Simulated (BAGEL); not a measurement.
**C3H3N (acrylonitrile): RI-MP2/6-311+G(d,p) (density fitting with cc-pvqz-jkfit)**

What is the energy change on altering one bond length of C3H3N (acrylonitrile) at RI-MP2/6-311+G** (density fitting with cc-pvqz-jkfit)? 

Program for the calculation: BAGEL 1.2.2.

1 further run of the same task is left out (set aside as unsound or not needed). Runs told in other sessions of the task aren't counted.

## (1) The structure to begin with

C3H3N has 7 atoms, charge 0, and is taken as a singlet. As SMILES, `C=CC#N`. The coordinates come from a PBE0-D4/def2-TZVP relaxation.

Bond lengths: C1–C2 1.329 Å, C2–C3 1.423 Å, C3–N4 1.152 Å, C1–H5 1.083 Å, C1–H6 1.083 Å, C2–H7 1.085 Å. Angles: C1–C2–C3 122.7°, C2–C3–N4 178.9°, C1–C2–H7 121.5°, C3–C2–H7 115.8°, C2–C1–H5 121.6°, C2–C1–H6 120.6°, H5–C1–H6 117.9°.

## (2) A single-point energy at RI-MP2/6-311+G(d,p) (density fitting with cc-pvqz-jkfit)

Contents of input.json:

```json
{ "bagel" : [

{
  "title" : "molecule",
  "basis" : "6-311+gss.json",
  "df_basis" : "cc-pvqz-jkfit",
  "angstrom" : true,
  "geometry" : [
    { "atom" : "C", "xyz" : [   -0.540840,    0.829550,   -0.350560 ] },
    { "atom" : "C", "xyz" : [    0.371580,    0.105220,    0.289410 ] },
    { "atom" : "C", "xyz" : [    0.413320,   -1.315880,    0.218830 ] },
    { "atom" : "N", "xyz" : [    0.465120,   -2.465750,    0.175380 ] },
    { "atom" : "H", "xyz" : [   -1.304630,    0.366690,   -0.963300 ] },
    { "atom" : "H", "xyz" : [   -0.540500,    1.909410,   -0.272510 ] },
    { "atom" : "H", "xyz" : [    1.135950,    0.570750,    0.902750 ] }
  ]
},
{
  "title" : "hf"
},
{
  "title" : "mp2",
  "ncore" : 4
}

]}
```

The basis set 6-311+G** is read from a file made from the Basis Set Exchange's data (not shown).

Command:

```bash
$ BAGEL_NUM_THREADS=1 BAGEL input.json > input.out
```

The program printed:

```text
* using 1 threads per process

  ===============================================================
  ===============================================================

  *** Geometry ***

  { "atom" : "C", "xyz" : [     -1.022039,      1.567622,     -0.662462 ] },
  { "atom" : "C", "xyz" : [      0.702184,      0.198837,      0.546906 ] },
  { "atom" : "C", "xyz" : [      0.781062,     -2.486653,      0.413529 ] },
  { "atom" : "N", "xyz" : [      0.878949,     -4.659592,      0.331420 ] },
  { "atom" : "H", "xyz" : [     -2.465393,      0.692944,     -1.820373 ] },
  { "atom" : "H", "xyz" : [     -1.021397,      3.608262,     -0.514969 ] },
  { "atom" : "H", "xyz" : [      2.146634,      1.078561,      1.705950 ] },

  Number of auxiliary basis functions:      577

  Since a DF basis is specified, we compute 2- and 3-index integrals:
    o Being stored without compression. Storage requirement is 0.052 GB

  Number of basis functions:      106
  Number of electrons      :       28

    * METHOD: MOLECULE                             0.38

  *** RHF ***

  === Nuclear Repulsion ===
    90.5293706543

      * DIIS with orbital gradients will be used.

  === RHF iteration (6-311+gss.json) ===
      0       -169.57034685          0.02341572           0.08
      1       -169.74257755          0.01455121           0.07
      2       -169.80414014          0.00384875           0.08
      3       -169.80905296          0.00122782           0.07
      4       -169.80969365          0.00018113           0.08
      5       -169.80971111          0.00007530           0.08
      6       -169.80971402          0.00002796           0.08
      7       -169.80971452          0.00000548           0.08
      8       -169.80971453          0.00000281           0.08
      9       -169.80971453          0.00000132           0.08
     10       -169.80971453          0.00000051           0.07
     11       -169.80971453          0.00000014           0.08
     12       -169.80971453          0.00000008           0.08
     13       -169.80971453          0.00000003           0.08
     14       -169.80971453          0.00000001           0.07
    * SCF iteration converged.

    * Permanent dipole moment:
           (    0.232823,    -1.708248,     0.053671) a.u.

    * METHOD: HF                                   1.31

  *** RHF ***

  === Nuclear Repulsion ===
    90.5293706543

      * DIIS with orbital gradients will be used.

  === RHF iteration (6-311+gss.json) ===
      0       -169.80971453          0.00000001           0.08
    * SCF iteration converged.

    * Permanent dipole moment:
           (    0.232823,    -1.708248,     0.053671) a.u.

  === DF-MP2 calculation ===

    * freezing 4 orbitals
    * 3-index integral transformation done
    * assembly done

      MP2 correlation energy:   -0.5721600174      0.06

      MP2 total energy:       -170.3818745511

    * METHOD: MP2                                  0.23

  ===============================================================
```

Wall time 2.1 s (1 thread of Arm Neoverse V1, shared host).

## (3) The distorted shape at the same level

Contents of input.json:

```json
{ "bagel": [

{
  "title": "molecule",
  "basis": "6-311+gss.json",
  "df_basis": "cc-pvqz-jkfit",
  "angstrom": true,
  "geometry": [
    { "atom": "C", "xyz": [      -0.814541,       1.046829,      -0.542533 ] },
    { "atom": "C", "xyz": [       0.371580,       0.105220,       0.289410 ] },
    { "atom": "C", "xyz": [       0.413320,      -1.315880,       0.218830 ] },
    { "atom": "N", "xyz": [       0.465120,      -2.465750,       0.175380 ] },
    { "atom": "H", "xyz": [      -1.578331,       0.583969,      -1.155273 ] },
    { "atom": "H", "xyz": [      -0.814201,       2.126689,      -0.464483 ] },
    { "atom": "H", "xyz": [       1.135950,       0.570750,       0.902750 ] }
  ]
},

{
  "title": "hf"
},

{
  "title": "mp2",
  "ncore": 4
}

]}
```

The basis set 6-311+G** is read from a file made from the Basis Set Exchange's data (not shown).

Command:

```bash
$ BAGEL_NUM_THREADS=1 BAGEL input.json > input.out
```

The program printed:

```text
* using 1 threads per process

  ===============================================================
  ===============================================================

  *** Geometry ***

  { "atom" : "C", "xyz" : [     -1.539259,      1.978220,     -1.025239 ] },
  { "atom" : "C", "xyz" : [      0.702184,      0.198837,      0.546906 ] },
  { "atom" : "C", "xyz" : [      0.781062,     -2.486653,      0.413529 ] },
  { "atom" : "N", "xyz" : [      0.878949,     -4.659592,      0.331420 ] },
  { "atom" : "H", "xyz" : [     -2.982613,      1.103541,     -2.183150 ] },
  { "atom" : "H", "xyz" : [     -1.538617,      4.018860,     -0.877746 ] },
  { "atom" : "H", "xyz" : [      2.146634,      1.078561,      1.705950 ] },

  Number of auxiliary basis functions:      577

  Since a DF basis is specified, we compute 2- and 3-index integrals:
    o Being stored without compression. Storage requirement is 0.052 GB

  Number of basis functions:      106
  Number of electrons      :       28

    * METHOD: MOLECULE                             0.39

  *** RHF ***

  === Nuclear Repulsion ===
    84.5786122449

      * DIIS with orbital gradients will be used.

  === RHF iteration (6-311+gss.json) ===
      0       -169.42290169          0.02390900           0.08
      1       -169.56100721          0.01991245           0.08
      2       -169.69389990          0.00326146           0.08
      3       -169.69900915          0.00115858           0.08
      4       -169.69972000          0.00030477           0.08
      5       -169.69975978          0.00016148           0.08
      6       -169.69977173          0.00004705           0.08
      7       -169.69977359          0.00001820           0.08
      8       -169.69977393          0.00001064           0.08
      9       -169.69977407          0.00000695           0.08
     10       -169.69977413          0.00000369           0.08
     11       -169.69977415          0.00000153           0.08
     12       -169.69977415          0.00000122           0.08
     13       -169.69977415          0.00000053           0.08
     14       -169.69977415          0.00000025           0.08
     15       -169.69977415          0.00000014           0.08
     16       -169.69977415          0.00000008           0.08
     17       -169.69977415          0.00000003           0.08
     18       -169.69977415          0.00000002           0.08
     19       -169.69977415          0.00000001           0.08
     20       -169.69977415          0.00000000           0.08
    * SCF iteration converged.

    * Permanent dipole moment:
           (    0.398520,    -1.826317,     0.170854) a.u.

    * METHOD: HF                                   1.82

  *** RHF ***

  === Nuclear Repulsion ===
    84.5786122449

      * DIIS with orbital gradients will be used.

  === RHF iteration (6-311+gss.json) ===
      0       -169.69977415          0.00000000           0.08
    * SCF iteration converged.

    * Permanent dipole moment:
           (    0.398520,    -1.826317,     0.170854) a.u.

  === DF-MP2 calculation ===

    * freezing 4 orbitals
    * 3-index integral transformation done
    * assembly done

      MP2 correlation energy:   -0.6007328929      0.07

      MP2 total energy:       -170.3005070438

    * METHOD: MP2                                  0.24

  ===============================================================
```

Wall time 2.6 s (1 thread of Arm Neoverse V1, shared host).

## (4) Summary of results

At RI-MP2/6-311+G** (density fitting with cc-pvqz-jkfit), 4 core orbitals frozen:

| quantity | value |
| --- | --- |
| first shape: total energy | -170.38187 Eh |
| first shape: correlation energy (4 core orbitals frozen) | -572.2 mEh |
| distorted shape: total energy | -170.30051 Eh |
| distorted shape: correlation energy (4 core orbitals frozen) | -600.7 mEh |
| energy change with the C1–C2 bond stretched from 1.329 to 1.728 Å | 2.214 eV |

In words: With the C1–C2 bond stretched from 1.329 to 1.728 Å the energy rises by 2.21 eV (51 kcal/mol). The first shape isn't relaxed at this level, so the change isn't measured from a minimum.
